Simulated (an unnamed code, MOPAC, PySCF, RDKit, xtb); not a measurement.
Noncovalent pair: C2H4 (SMILES C=C) (first 6 atoms) with CH2O (SMILES C=O); geometry from B3LYP-D3(BJ)/def2-TZVP.
(charge 0, multiplicity 1):
```xyz
10

C     -0.6414    -0.4697     0.3149
C      0.2091     0.5451     0.2464
H     -0.3536    -1.4234     0.7403
H     -1.6558    -0.3890    -0.0569
H     -0.0744     1.4980    -0.1843
H      1.2247     0.4600     0.6134
C     -0.1320     0.1889     3.4834
O      0.7603    -0.5253     3.8481
H      0.0251     1.2604     3.2561
H     -1.1677    -0.1790     3.3555
```

| level | interaction energy (kcal/mol) | minus MP2/CBS(aug-cc-pVDZ, aug-cc-pVTZ) + ΔCCSD(T)/aug-cc-pVDZ | cost |
|---|---|---|---|
| MMFF94 | -0.70 | 1.02 | - |
| GFN-FF | -0.77 | 0.95 | - |
| PM6 | -0.90 | 0.82 | - |
| PM7 | -1.11 | 0.61 | - |
| GFN1-xTB | -1.11 | 0.61 | - |
| GFN2-xTB | -1.32 | 0.40 | - |
| HF/6-31G* | 0.24 | 1.96 | - |
| HF/6-31G* (no counterpoise) | -0.60 | 1.12 | - |
| HF/aug-cc-pVDZ | 0.29 | 2.00 | - |
| HF/aug-cc-pVTZ | 0.29 | 2.01 | - |
| SVWN5/def2-TZVPPD | -3.27 | -1.55 | ×0.7 |
| PBE/def2-TZVPPD | -1.12 | 0.60 | ×1 |
| BLYP-D3(BJ)/def2-TZVPPD | -1.98 | -0.27 | ×1 |
| revPBE/def2-TZVPPD | 0.25 | 1.97 | ×1 |
| revPBE-D3(BJ)/def2-TZVPPD | -2.12 | -0.41 | ×1 |
| B97M-V/def2-TZVPPD | -1.97 | -0.25 | ×2 |
| B3LYP/6-31G* (no counterpoise) | -1.10 | 0.62 | - |
| B3LYP/6-311+G** (no counterpoise) | -0.36 | 1.36 | - |
| B3LYP/def2-TZVPPD | -0.22 | 1.50 | ×1 |
| B3LYP-D3(BJ)/def2-TZVPPD | -2.07 | -0.35 | ×1 |
| B3LYP-D4/def2-TZVPPD | -1.87 | -0.15 | ×1 |
| PBE0-D4/def2-TZVPPD | -2.04 | -0.32 | ×1 |
| BHLYP/def2-TZVPPD | -0.63 | 1.08 | ×1 |
| BHLYP-D3(BJ)/def2-TZVPPD | -2.04 | -0.33 | ×1 |
| BHLYP-D4/def2-TZVPPD | -1.90 | -0.18 | ×1 |
| CAM-B3LYP/def2-TZVPPD | -0.77 | 0.94 | ×1 |
| CAM-B3LYP-D3(BJ)/def2-TZVPPD | -1.86 | -0.14 | ×1 |
| CAM-B3LYP-D4/def2-TZVPPD | -1.82 | -0.11 | ×1 |
| wB97X-V/def2-TZVPPD | -1.79 | -0.08 | ×2 |
| B2PLYP/def2-TZVPPD | -0.80 | 0.92 | ×3 |
| B2PLYP-D3(BJ)/def2-TZVPPD | -1.70 | 0.02 | ×3 |
| B2PLYP-D4/def2-TZVPPD | -1.61 | 0.10 | ×3 |
| MP2/aug-cc-pVDZ | -1.49 | 0.22 | - |
| MP2/aug-cc-pVTZ | -1.80 | -0.08 | ×1 |
| MP2/CBS(aug-cc-pVDZ, aug-cc-pVTZ) | -1.93 | -0.21 | - |
| SCS-MP2/aug-cc-pVDZ | -0.97 | 0.75 | - |
| SCS-MP2/aug-cc-pVTZ | -1.23 | 0.49 | - |
| CCSD/aug-cc-pVDZ | -1.00 | 0.72 | - |
| CCSD(T)/aug-cc-pVDZ | -1.29 | 0.43 | ×9 |
| MP2/CBS(aug-cc-pVDZ, aug-cc-pVTZ) + ΔCCSD(T)/aug-cc-pVDZ | -1.72 | 0.00 | ×10 |

 The comparison column counts from a level with limits of its own.

The rows run from -3.27 (SVWN5/def2-TZVPPD) to 0.29 kcal/mol (HF/aug-cc-pVTZ). In aug-cc-pVDZ the value moves HF 0.29, MP2 -1.49, CCSD -1.00, CCSD(T) -1.29, a shift of -1.57 from HF to CCSD(T). From aug-cc-pVDZ to aug-cc-pVTZ MP2 changes by -0.30. The dispersion term adds -2.38 in revPBE-D3(BJ), -1.84 in B3LYP-D3(BJ), -1.65 in B3LYP-D4. The 9 functionals in def2-TZVPPD without D3 or D4 span 3.52, from SVWN5 to revPBE.

Interaction energies are E(AB) − E(A) − E(B) at the monomers' geometry in the complex; basis-set methods are counterpoise corrected. Rows marked so take none.

Correlated levels freeze the cores. CBS: X⁻³ extrapolation of the correlation energy, Hartree–Fock from the larger set. Rows in 6-311+G**, 6-31G* carry no dispersion term and start afresh at each structure (6-31G* with six Cartesian d functions). The state that PM6, PM7 reach isn't checked; PM7 holds dispersion and hydrogen-bond terms.

Run with the unnamed code (Gaussian basis) for Hartree–Fock, density functionals and correlated methods; MOPAC for PM6, PM7 (differences of heats of formation); PySCF for 6-311+G** rows, 6-31G* rows, the dispersion terms; RDKit for the force fields; xtb for the GFN methods. Values without a source in brackets are computed.

Costs are rough ratios of core time to PBE/def2-TZVPPD (about 8 s over the structures, on one shared machine); a dash marks a level with no comparable run of its own.

The unnamed code is an electronic-structure program.
